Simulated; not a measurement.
Consider the formal loss of a carbene: `F/C=C/C(F)F` → `F/C=C/F` + `[CH]F`.

Program: an electronic-structure code. Geometries: PBE0-D4/def2-TZVP. ΔE: electronic, gas phase. CCSD(T)/CBS is the MP2 limit (def2-TZVPP, def2-QZVPP) plus CCSD(T) − MP2 in def2-TZVPP, frozen cores. This one scheme is used for every species. Double bonds are as drawn, so ΔE can hold a change between cis and trans. Functionals use def2-TZVPP. HSE06 is defined as in plane-wave codes. One conformer a species, not always the lowest.

`F/C=C/C(F)F`:

```xyz
9

F    -1.230   -0.511   -2.186
C    -0.831    0.061   -1.054
C     0.153   -0.442   -0.334
C     0.611    0.190    0.931
F     0.519   -0.701    1.956
F    -0.154    1.262    1.256
H    -1.392    0.955   -0.811
H     0.670   -1.341   -0.648
H     1.653    0.527    0.890
```

`F/C=C/F`:

Z-matrix (Å, degrees):
```
C
C 1 1.319
F 1 1.334 2 120.4
H 1 1.083 2 124.9 3 180.0
F 2 1.335 1 120.4 3 -180.0
H 2 1.083 1 124.9 3 0.0
```

`[CH]F`:

Cartesian coordinates in Å:
```
C -0.050 0.502 0.068
F -0.496 -0.542 0.701
H 0.546 0.040 -0.769
```

```tsv
level	ΔE (eV)	difference from CCSD(T)/CBS
r2SCAN0-D4	4.75	0.31
CAM-B3LYP-D4	4.52	0.08
B2PLYP	4.43	-0.01
PBE	4.50	0.06
r2SCAN	4.67	0.23
r2SCAN0	4.73	0.29
HSE06	4.63	0.19
RPA@PBE/def2-TZVPP	4.09	-0.35
MP2/def2-SVP	4.78	0.34
HF/def2-TZVPP	4.03	-0.41
MP2/def2-TZVPP	4.71	0.27
CCSD/def2-TZVPP	4.37	-0.07
CCSD(T)/def2-TZVPP	4.39	-0.05
HF/def2-QZVPP	4.02	-0.42
MP2/def2-QZVPP	4.73	0.29
HF/CBS(def2)	4.02	-0.42
CCSD(T)/CBS	4.44	0
```

**Question.** What do rigid-rotor, harmonic-oscillator terms from PBE0-D4/def2-TZVP frequencies (298.15 K, 1 bar) make of the CCSD(T)/CBS value? (Estimate.)

**Answer.** The program gave: ΔZPE = -0.25 eV, ΔH = +4.25 eV, ΔS = 167 J/(mol·K), ΔG = +3.73 eV.

Largest T1 diagnostic among the species: 0.018.

From r2SCAN to r2SCAN0 (25 % exact exchange), in def2-TZVPP and without D4, ΔE moves by +0.06 eV. In def2-TZVPP, CCSD(T) changes the Hartree–Fock value by +0.36 eV (the triples alone add +0.03 eV) and MP2 changes it by +0.68 eV. The D4 term adds +0.10 eV with B3LYP and +0.05 eV with PBE0; it sums over pairs of atoms, weighted by their polarisabilities, and B3LYP, whose exchange is more repulsive, gets the larger term.

B3LYP here is the variant with VWN-RPA as its local correlation; programs differ in this.

CCSD(T)/CBS has its own doubt, a few kJ/mol and more with outer-core shells, so smaller differences from it don't rank the levels.

Wall-clock times of runs on species here (3 to 9 atoms): CCSD(T)/def2-SVP single point (3 runs), 0.46 to 4.4 s each on 2 to 4 threads; CAM-B3LYP-D4/def2-TZVPP single point (3 runs), 0.7 to 1.9 s each on 2 to 4 threads; r2SCAN0-D4/def2-TZVPP single point (3 runs), 0.9 to 2.8 s each on 2 to 4 threads; PBE0-D4/def2-TZVP relaxation (3 runs), 4.5 to 17 s each on 2 to 4 threads; MP2/def2-QZVPP single point (2 runs), 4.3 to 13 s each on 4 threads; PBE0-D4/def2-TZVP vibrational analysis (3 runs), 5.5 to 81 s each on 2 to 4 threads. They ran on Arm Neoverse V2 or Intel Xeon Platinum 8488C (where recorded). Some hosts were shared with other jobs. The program was a development build.
